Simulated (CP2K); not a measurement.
# PBE/DZVP-MOLOPT-SR-GTH (core potential) run of C4H6 (2-butyne)

Aim: the vertical singlet–triplet gap of C4H6 (2-butyne) at PBE/DZVP-MOLOPT-SR-GTH (core potential), from 2 runs. 

Program for the calculation: CP2K 2026.2.

### 1 The system as given

C4H6: 10 atoms, total charge 0, spin state singlet. As SMILES, `CC#CC`. The coordinates come from a PBE0-D4/def2-TZVP relaxation.

Bond lengths: C1–C2 1.451 Å, C2–C3 1.202 Å, C3–C4 1.451 Å, C1–H5 1.093 Å, C1–H6 1.093 Å, C1–H7 1.093 Å, C4–H8 1.093 Å, C4–H9 1.093 Å, C4–H10 1.093 Å. Some angles: C1–C2–C3 180.0°, C2–C3–C4 180.0°, C2–C1–H5 111.1°, C2–C1–H6 111.1°, C2–C1–H7 111.1°, C3–C4–H8 111.1°, C3–C4–H9 111.1°, C3–C4–H10 111.1°, H5–C1–H6 107.8°, H5–C1–H7 107.8°.

### 2 A single-point energy at PBE/DZVP-MOLOPT-SR-GTH (core potential)

Contents of calc.inp:

```
&GLOBAL
  PROJECT_NAME calc
  RUN_TYPE ENERGY
  PRINT_LEVEL MEDIUM
&END GLOBAL
&FORCE_EVAL
  METHOD Quickstep
  &DFT
    BASIS_SET_FILE_NAME BASIS_MOLOPT
    POTENTIAL_FILE_NAME GTH_POTENTIALS
    &QS
      METHOD GPW
      EPS_DEFAULT 1.0E-10
    &END QS
    &MGRID
      CUTOFF 400
      REL_CUTOFF 50
      NGRIDS 4
    &END MGRID
    &POISSON
      PERIODIC NONE
      POISSON_SOLVER MULTIPOLE
    &END POISSON
    &SCF
      SCF_GUESS ATOMIC
      EPS_SCF 1.0E-06
      MAX_SCF 30
      &OT
        MINIMIZER DIIS
        PRECONDITIONER FULL_ALL
      &END OT
      &OUTER_SCF
        EPS_SCF 1.0E-06
        MAX_SCF 10
      &END OUTER_SCF
    &END SCF
    &XC
      &XC_FUNCTIONAL PBE
      &END XC_FUNCTIONAL
    &END XC
    &PRINT
      &MOMENTS
        PERIODIC F
        REFERENCE COM
        MAX_MOMENT 1
      &END MOMENTS
      &MO_CUBES
        NLUMO 1
        NHOMO -1
        WRITE_CUBE F
      &END MO_CUBES
      &HIRSHFELD OFF
      &END HIRSHFELD
    &END PRINT
  &END DFT
  &SUBSYS
    &CELL
      ABC 10.8 11.1 11.4
      PERIODIC NONE
    &END CELL
    &COORD
      C     -0.988400     1.211300    -1.318100
      C     -0.283900     0.351000    -0.385600
      C      0.299800    -0.361500     0.386500
      C      1.005100    -1.221500     1.318700
      H     -1.555600     0.623200    -2.044200
      H     -1.691300     1.865400    -0.795800
      H     -0.291300     1.844700    -1.872600
      H      2.083000    -1.195200     1.139600
      H      0.830200    -0.909200     2.351500
      H      0.675500    -2.259300     1.223000
    &END COORD
    &TOPOLOGY
      &CENTER_COORDINATES
      &END CENTER_COORDINATES
    &END TOPOLOGY
    &KIND C
      BASIS_SET DZVP-MOLOPT-SR-GTH-q4
      POTENTIAL GTH-PBE-q4
    &END KIND
    &KIND H
      BASIS_SET DZVP-MOLOPT-SR-GTH-q1
      POTENTIAL GTH-PBE-q1
    &END KIND
  &END SUBSYS
&END FORCE_EVAL
```

Launch:

```bash
OMP_NUM_THREADS=1 cp2k.psmp -i calc.inp > calc.out 2>&1
```

Standard output:

```text
CP2K| version string:                                       CP2K version 2026.2
[...]
 GLOBAL| Method name                                                        CP2K
[...]
 GLOBAL| Run type                                                         ENERGY
[...]
 DFT| Spin restricted Kohn-Sham (RKS) calculation                            RKS
 DFT| Multiplicity                                                             1
[...]
 DFT| Charge                                                                   0
[...]
 FUNCTIONAL| PBE:
 QS| Method:                                                                 GPW
[...]
 QS| Density cutoff [a.u.]:                                                200.0
[...]
 QS| Relative density cutoff [a.u.]:                                        25.0
[...]
                             - Atoms:                                         10
[...]
                             - Spherical basis functions:                     82
[...]
 Number of electrons:                                                         22
[...]
     1 OT DIIS     0.15E+00    1.8     0.26045072       -23.1957561805 -2.32E+01
[...]
     4 OT DIIS     0.15E+00    2.2     0.00000060       -26.2566254416 -2.48E-09
  *** SCF run converged in     4 steps ***
[...]
  Overlap energy of the core charge distribution:               0.00001654880604
  Self energy of the core charge distribution:                -61.80287546027719
  Core Hamiltonian energy:                                     19.69979042327089
  Hartree energy:                                              24.93022751638515
  Exchange-correlation energy:                                 -9.08378446973636
  Total energy:                                               -26.25662544155147
[...]
                     Mulliken Population Analysis
 #  Atom  Element  Kind  Atomic population                           Net charge
       1     C        1          4.331850                             -0.331850
       2     C        1          3.941911                              0.058089
       3     C        1          3.941812                              0.058188
       4     C        1          4.331693                             -0.331693
       5     H        2          0.908801                              0.091199
       6     H        2          0.908816                              0.091184
       7     H        2          0.908831                              0.091169
       8     H        2          0.908749                              0.091251
       9     H        2          0.908777                              0.091223
      10     H        2          0.908760                              0.091240
 # Total charge                             22.000000                 -0.000000
[...]
  Dipole moment [Debye]
    X=  0.3050009E-02 Y= -0.2241906E-02 Z=  0.2230349E-02  Total=      0.0043935
[...]
 HOMO - LUMO gap [eV] :    6.744242
 ENERGY| Total FORCE_EVAL ( QS ) energy [hartree]            -26.256625441551471
[...]
```

Run time: 74 s. Hardware: 1 thread of Intel Xeon 6975P-C (Granite Rapids), shared host; peak memory 1.1 GiB.

### 3 The triplet at the same level

Contents of qs.inp:

```
&GLOBAL
    PROJECT_NAME qs
    RUN_TYPE ENERGY
    PRINT_LEVEL MEDIUM
&END GLOBAL
&FORCE_EVAL
    METHOD QS
    &DFT
        BASIS_SET_FILE_NAME BASIS_MOLOPT
        POTENTIAL_FILE_NAME GTH_POTENTIALS
        CHARGE 0
        MULTIPLICITY 3
        UNRESTRICTED_KOHN_SHAM T
        &QS
            METHOD GPW
            EPS_DEFAULT 1.0E-10
        &END QS
        &MGRID
            CUTOFF 400
            REL_CUTOFF 50
            NGRIDS 4
        &END MGRID
        &POISSON
            PERIODIC NONE
            POISSON_SOLVER MULTIPOLE
        &END POISSON
        ! self-consistent field
        &SCF
            SCF_GUESS ATOMIC
            EPS_SCF 1.0E-06
            MAX_SCF 50
            &OT ON
                MINIMIZER DIIS
                PRECONDITIONER FULL_ALL
            &END OT
            &OUTER_SCF
                EPS_SCF 1.0E-06
                MAX_SCF 8
            &END OUTER_SCF
        &END SCF
        &XC
            &XC_FUNCTIONAL PBE
            &END XC_FUNCTIONAL
        &END XC
        ! extra output
        &PRINT
            &MOMENTS
                PERIODIC F
                REFERENCE COM
                MAX_MOMENT 1
            &END MOMENTS
            &MO_CUBES
                NLUMO 3
                NHOMO -1
                WRITE_CUBE F
            &END MO_CUBES
            &HIRSHFELD OFF
            &END HIRSHFELD
        &END PRINT
    &END DFT
    ! structure
    &SUBSYS
        &CELL
            ABC [angstrom] 10.8 11.1 11.4
            PERIODIC NONE
        &END CELL
        &COORD
            C     -0.988400     1.211300    -1.318100
            C     -0.283900     0.351000    -0.385600
            C      0.299800    -0.361500     0.386500
            C      1.005100    -1.221500     1.318700
            H     -1.555600     0.623200    -2.044200
            H     -1.691300     1.865400    -0.795800
            H     -0.291300     1.844700    -1.872600
            H      2.083000    -1.195200     1.139600
            H      0.830200    -0.909200     2.351500
            H      0.675500    -2.259300     1.223000
        &END COORD
        &TOPOLOGY
            &CENTER_COORDINATES
            &END CENTER_COORDINATES
        &END TOPOLOGY
        &KIND C
            BASIS_SET DZVP-MOLOPT-SR-GTH-q4
            POTENTIAL GTH-PBE-q4
        &END KIND
        &KIND H
            BASIS_SET DZVP-MOLOPT-SR-GTH-q1
            POTENTIAL GTH-PBE-q1
        &END KIND
    &END SUBSYS
&END FORCE_EVAL
```

Launch:

```bash
OMP_NUM_THREADS=1 cp2k.psmp -i qs.inp > qs.out 2>&1
```

Standard output:

```text
CP2K| version string:                                       CP2K version 2026.2
[...]
 GLOBAL| Method name                                                        CP2K
[...]
 GLOBAL| Run type                                                         ENERGY
[...]
 DFT| Spin unrestricted (spin-polarized) Kohn-Sham calculation               UKS
 DFT| Multiplicity                                                             3
[...]
 DFT| Charge                                                                   0
[...]
 FUNCTIONAL| PBE:
 QS| Method:                                                                 GPW
[...]
 QS| Density cutoff [a.u.]:                                                200.0
[...]
 QS| Relative density cutoff [a.u.]:                                        25.0
[...]
                             - Atoms:                                         10
[...]
                             - Spherical basis functions:                     82
[...]
 Number of electrons:                                                         12
[...]
     1 OT DIIS     0.15E+00    3.3     0.12197971       -23.5304342831 -2.35E+01
[...]
    42 OT DIIS     0.15E+00    3.4     0.00000093       -26.0509005946 -4.89E-07
  *** SCF run converged in    42 steps ***
[...]
  Overlap energy of the core charge distribution:               0.00001654880604
  Self energy of the core charge distribution:                -61.80287546027719
  Core Hamiltonian energy:                                     20.01881073673820
  Hartree energy:                                              24.86677518297855
  Exchange-correlation energy:                                 -9.13362760284377
  Total energy:                                               -26.05090059459818
[...]
                     Mulliken Population Analysis
 #  Atom  Element  Kind  Atomic population (alpha,beta) Net charge  Spin moment
       1     C        1         2.165945     2.173819    -0.339764    -0.007874
       2     C        1         2.398296     1.517728     0.083976     0.880568
       3     C        1         2.398269     1.517716     0.084016     0.880553
       4     C        1         2.165877     2.173767    -0.339644    -0.007889
       5     H        2         0.470210     0.442701     0.087089     0.027509
       6     H        2         0.503962     0.416258     0.079780     0.087704
       7     H        2         0.461670     0.449556     0.088774     0.012113
       8     H        2         0.469895     0.442911     0.087194     0.026984
       9     H        2         0.504015     0.416201     0.079784     0.087813
      10     H        2         0.461861     0.449343     0.088796     0.012518
 # Total charge and spin       12.000000    10.000000     0.000000     2.000000
[...]
  Dipole moment [Debye]
    X=  0.5272677E-01 Y= -0.5619401E-01 Z= -0.8671054E-01  Total=      0.1160026
[...]
 HOMO - LUMO gap [eV] :    1.330619
 ENERGY| Total FORCE_EVAL ( QS ) energy [hartree]            -26.050900594598176
[...]
```

It took 5.8 min on 1 thread of Intel Xeon 6975P-C (Granite Rapids), shared host; peak memory 1.3 GiB.

### 4 Results

Level: PBE/DZVP-MOLOPT-SR-GTH (core potential).

| quantity | value |
| --- | --- |
| singlet: total energy | -26.25663 Eh |
| singlet: dipole moment | 0.00 D |
| singlet: HOMO energy | -5.77 eV |
| singlet: LUMO energy | 0.97 eV |
| singlet: HOMO–LUMO gap | 6.74 eV |
| triplet: total energy | -26.05090 Eh |
| triplet: dipole moment | 0.12 D |
| triplet: HOMO energy (highest over α and β) | -0.34 eV |
| triplet: ⟨S²⟩ | 2.007 |
| vertical energy of the triplet above the singlet | 5.598 eV |

**Reading.** At this shape the triplet lies 5.60 eV (129 kcal/mol) above the singlet.
